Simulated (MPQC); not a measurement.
**SiH3F (SMILES F[SiH3]) at 5 levels**

Wanted: a comparison of 5 runs (HF/def2-SVP, B3LYP/6-31G, PBE0/def2-SVP, SVWN5/6-311G**, MP2/def2-TZVP) of SiH3F. 

Program for the calculation: MPQC 2.3.1.

**1. The molecule**

SiH3F: 5 atoms, total charge 0, spin state singlet. SMILES: `F[SiH3]`. The shape is that of a PBE0-D4/def2-TZVP optimisation.

Bond lengths: F1–Si2 1.600 Å, Si2–H3 1.482 Å, Si2–H4 1.482 Å, Si2–H5 1.482 Å. Angles: F1–Si2–H3 108.3°, F1–Si2–H4 108.3°, F1–Si2–H5 108.3°, H3–Si2–H4 110.6°, H3–Si2–H5 110.6°, H4–Si2–H5 110.6°.

**2. Energy and forces at HF/def2-SVP (run 1)**

File input.in:

```
% emacs should use -*- KeyVal -*- mode
molecule<Molecule>: (
    symmetry = c1
    unit = angstrom
    { atoms geometry } = {
        F  [ -1.274600     0.162800     0.858000 ]
        Si [ 0.043300    -0.019300    -0.030700 ]
        H  [ -0.367800    -0.192600    -1.443700 ]
        H  [ 0.768600    -1.217900     0.451600 ]
        H  [ 0.880500     1.193400     0.123400 ]
    }
)
basis<GaussianBasisSet>: (
    name = "def2-SVP"
    molecule = $:molecule
    basisdir = "."
    puream = yes
)
mpqc: (
    checkpoint = no
    savestate = no
    restart = no
    do_energy = yes
    do_gradient = yes
    optimize = no
    mole<CLHF>: (
        molecule = $:molecule
        basis = $:basis
        total_charge = 0
        memory = 1000000000
        print_evals = yes
        print_npa = yes
        maxiter = 120
        value_accuracy = 1e-08
        guess_wavefunction<CLHF>: (
            molecule = $:molecule
            total_charge = 0
            memory = 1000000000
            value_accuracy = 1e-3
            basis<GaussianBasisSet>: (
                name = "MINI (Huzinaga)"
                molecule = $:molecule
            )
        )
    )
)
```

The basis set def2-SVP is read from a file made from the Basis Set Exchange's data (not shown).

Command:

```
$ mpqc input.in > input.out
```

Standard output:

```text
MPQC: Massively Parallel Quantum Chemistry
[...]
      CLSCF::init: total charge = 0
[...]
      nbasis = 17
[...]
      iter     1 energy = -387.5150637470 delta = 5.33863e-01
[...]
  LUMO is    14   A =   0.142700
  total scf energy = -389.9915931663
[...]
Value of the MolecularEnergy: -389.9915931663
  Gradient of the MolecularEnergy:
      1    0.0065910480
      2   -0.0009127163
      3   -0.0044467020
      4   -0.0086166190
      5    0.0012049343
      6    0.0058569512
      7   -0.0009544344
      8   -0.0003463137
      9   -0.0028478046
     10    0.0013754893
     11   -0.0024328980
     12    0.0010529731
[...]
      symmetry = c1
[...]
```

Wall time 1.6 s (1 thread of Arm Neoverse V1, shared host).

**3. Energy and forces at B3LYP/6-31G (run 2)**

File mol.in:

```
% FH3Si
molecule<Molecule>: (
   symmetry = c1
   unit = angstrom
   { atoms geometry } = {
      F  [ -1.274600     0.162800     0.858000 ]
      Si [ 0.043300    -0.019300    -0.030700 ]
      H  [ -0.367800    -0.192600    -1.443700 ]
      H  [ 0.768600    -1.217900     0.451600 ]
      H  [ 0.880500     1.193400     0.123400 ]
   }
)
basis<GaussianBasisSet>: (
   name = "6-31G"
   molecule = $:molecule
   basisdir = "."
   puream = yes
)
mpqc: (
   checkpoint = no
   savestate = no
   restart = no
   do_energy = yes
   do_gradient = yes
   optimize = no
   mole<CLKS>: (
      molecule = $:molecule
      basis = $:basis
      total_charge = 0
      memory = 1000000000
      print_evals = yes
      print_npa = yes
      maxiter = 120
      value_accuracy = 1e-08
      functional<StdDenFunctional>: ( name = "B3LYP" )
      integrator<RadialAngularIntegrator>: ( grid = xfine )
      guess_wavefunction<CLHF>: (
         molecule = $:molecule
         total_charge = 0
         memory = 1000000000
         value_accuracy = 1e-3
         basis<GaussianBasisSet>: (
            name = "STO-3G"
            molecule = $:molecule
         )
      )
   )
)
```

The basis set 6-31G is read from a file made from the Basis Set Exchange's data (not shown).

Command:

```
$ mpqc mol.in > mol.out
```

Standard output:

```text
MPQC: Massively Parallel Quantum Chemistry
[...]
      CLSCF::init: total charge = 0
[...]
      nbasis = 17
[...]
      iter     1 energy = -384.7979790624 delta = 5.46777e-01
[...]
  Integrated electron density error = 0.000349232287
  iter     1 energy = -390.8611136884 delta = 2.94816e-01
  Integrated electron density error = -0.000427175785
  iter     2 energy = -390.8752830585 delta = 7.47640e-02
[...]
  Integrated electron density error = -0.000000955486
  iter     9 energy = -391.1068960482 delta = 1.40258e-06
  Integrated electron density error = -0.000000955485
  iter    10 energy = -391.1068960481 delta = 3.39483e-07
  Integrated electron density error = -0.000000955481
  iter    11 energy = -391.1068960482 delta = 2.69029e-08
[...]
  LUMO is    14   A =   0.000812
  total scf energy = -391.1068960482
[...]
  Integrated electron density error = -0.000000958604
  Total Gradient:
[...]
Value of the MolecularEnergy: -391.1068960482
  Gradient of the MolecularEnergy:
      1    0.0599452872
      2   -0.0082413878
      3   -0.0404266269
      4   -0.0503077202
      5    0.0069204335
      6    0.0339694542
      7   -0.0000499309
      8    0.0009166551
      9    0.0067325533
     10   -0.0045708402
     11    0.0050102427
     12   -0.0007926097
[...]
        symmetry = c1
[...]
```

Wall time 7.2 s (1 thread of Arm Neoverse V1, shared host).

Run 3 isn't shown in full; the table further down has it.

**4. Energy and forces at SVWN5/6-311G(d,p) (run 4)**

Edit mol.in of step 3 so:

```diff
@@ -5,7 +5,7 @@
    { atoms geometry } = {
-      F  [ -1.274600     0.162800     0.858000 ]
-      Si [ 0.043300    -0.019300    -0.030700 ]
-      H  [ -0.367800    -0.192600    -1.443700 ]
-      H  [ 0.768600    -1.217900     0.451600 ]
-      H  [ 0.880500     1.193400     0.123400 ]
+      F  [ -1.274600 0.162800 0.858000 ]
+      Si [ 0.043300 -0.019300 -0.030700 ]
+      H  [ -0.367800 -0.192600 -1.443700 ]
+      H  [ 0.768600 -1.217900 0.451600 ]
+      H  [ 0.880500 1.193400 0.123400 ]
    }
@@ -13,3 +13,3 @@
 basis<GaussianBasisSet>: (
-   name = "6-31G"
+   name = "6-311G**"
    molecule = $:molecule
@@ -34,3 +34,3 @@
       value_accuracy = 1e-08
-      functional<StdDenFunctional>: ( name = "B3LYP" )
+      functional<StdDenFunctional>: ( name = "SVWN5" )
       integrator<RadialAngularIntegrator>: ( grid = xfine )
```

The basis set 6-311G** is read from a file made from the Basis Set Exchange's data (not shown).

Command:

```
$ mpqc mol.in > mol.out
```

Standard output:

```text
MPQC: Massively Parallel Quantum Chemistry
[...]
      CLSCF::init: total charge = 0
[...]
      nbasis = 17
[...]
      iter     1 energy = -384.7979790624 delta = 5.46777e-01
[...]
  Integrated electron density error = 0.000534658815
  iter     1 energy = -388.4837331934 delta = 9.10761e-02
  Integrated electron density error = -0.000206505031
  iter     2 energy = -389.2393792869 delta = 3.83992e-02
[...]
  Integrated electron density error = -0.000002919466
  iter    12 energy = -389.3899342853 delta = 3.45515e-07
  Integrated electron density error = -0.000002919467
  iter    13 energy = -389.3899342853 delta = 5.16743e-08
  Integrated electron density error = -0.000002919467
  iter    14 energy = -389.3899342853 delta = 2.40515e-08
[...]
  LUMO is    14   A =  -0.039542
  total scf energy = -389.3899342853
[...]
  Integrated electron density error = -0.000002921501
  Total Gradient:
[...]
Value of the MolecularEnergy: -389.3899342853
  Gradient of the MolecularEnergy:
      1    0.0086402596
      2   -0.0010852841
      3   -0.0058462435
      4   -0.0024867112
      5    0.0002455440
      6    0.0017378055
      7    0.0004272179
      8    0.0006527782
      9    0.0049566180
     10   -0.0031155411
     11    0.0038636170
     12   -0.0009375804
[...]
        symmetry = c1
[...]
```

It took 15 s on 1 thread of Arm Neoverse V1, shared host; peak memory 0.31 GiB.

**5. Energy and gradient at MP2/def2-TZVP (run 5)**

File run.in:

```
% FH3Si
molecule<Molecule>: (
    symmetry = c1
    unit = angstrom
    { atoms geometry } = {
        F  [ -1.274600 0.162800 0.858000 ]
        Si [ 0.043300 -0.019300 -0.030700 ]
        H  [ -0.367800 -0.192600 -1.443700 ]
        H  [ 0.768600 -1.217900 0.451600 ]
        H  [ 0.880500 1.193400 0.123400 ]
    }
)
basis<GaussianBasisSet>: (
    name = "def2-TZVP"
    molecule = $:molecule
    basisdir = "."
    puream = yes
)
mpqc: (
    checkpoint = no
    savestate = no
    restart = no
    do_energy = yes
    do_gradient = yes
    optimize = no
    mole<MBPT2>: (
        molecule = $:molecule
        basis = $:basis
        memory = 1000000000
        method = mp
        nfzc = 6
        reference<CLHF>: (
            molecule = $:molecule
            basis = $:basis
            total_charge = 0
            memory = 1000000000
            print_evals = yes
            maxiter = 120
            value_accuracy = 1e-08
            guess_wavefunction<CLHF>: (
                molecule = $:molecule
                total_charge = 0
                memory = 1000000000
                value_accuracy = 1e-3
                basis<GaussianBasisSet>: (
                    name = "STO-3G"
                    molecule = $:molecule
                )
            )
        )
    )
)
```

The basis set def2-TZVP is read from a file made from the Basis Set Exchange's data (not shown).

Command:

```
$ mpqc -o run.out run.in
```

Standard output:

```text
MPQC: Massively Parallel Quantum Chemistry
[...]
      CLSCF::init: total charge = 0
[...]
      nbasis = 17
[...]
      iter     1 energy = -384.7979790624 delta = 5.46777e-01
[...]
  LUMO is    14   A =   0.106964
  total scf energy = -390.2315184674
[...]
  MP2 correlation energy [au]:         -0.372619256260
  MP2 energy [au]:                   -390.604137723613
[...]
Value of the MolecularEnergy: -390.6041377236
  Gradient of the MolecularEnergy:
      1    0.0016379085
      2   -0.0002281283
      3   -0.0011065654
      4   -0.0039214687
      5    0.0005554247
      6    0.0026889964
      7   -0.0010568223
      8   -0.0003862870
      9   -0.0031782618
     10    0.0015425059
     11   -0.0027167833
     12    0.0011711621
[...]
        symmetry = c1
[...]
```

It took 36 s on 1 thread of Arm Neoverse V1, shared host; peak memory 0.49 GiB.

**6. The series**

```tsv
run	level	starting guess	integration grid	frozen core orbitals	energy (Eh)	HOMO energy (eV)	LUMO energy (eV)	HOMO–LUMO gap (eV)	wall time
1	HF/def2-SVP	MINI (Huzinaga)	–	–	-389.991593	-13.38	3.88	17.26	1.6 s
2	B3LYP/6-31G	STO-3G	xfine	–	-391.106896	-9.46	0.02	9.49	7.2 s
3	PBE0/def2-SVP	STO-2G	xfine	–	-390.781658	-9.69	0.43	10.12	15 s
4	SVWN5/6-311G**	STO-3G	xfine	–	-389.389934	-8.27	-1.08	7.19	15 s
5	MP2/def2-TZVP	STO-3G	–	6	-390.604138	-13.37	2.91	16.28	36 s
```

**7. Summary of results**

| quantity | value |
| --- | --- |
| run 5: total energy | -390.60414 Eh |
| run 5: HOMO energy (Hartree–Fock orbitals) | -13.37 eV |
| run 5: LUMO energy (Hartree–Fock orbitals) | 2.91 eV |
| run 5: HOMO–LUMO gap (Hartree–Fock orbitals) | 16.28 eV |
| run 5: correlation energy (6 core orbitals frozen) | -372.6 mEh |
| run 5: largest force on an atom | 0.246 eV/Å |

Among the like runs compared (one geometry, species and surroundings), the HOMO–LUMO gap runs from 7.19 eV (SVWN5/6-311G**) to 17.26 eV (HF/def2-SVP). The two ends differ in method and basis. Totals of different functionals can't be ranked against each other. All runs together took 76 s, the longest 36 s.
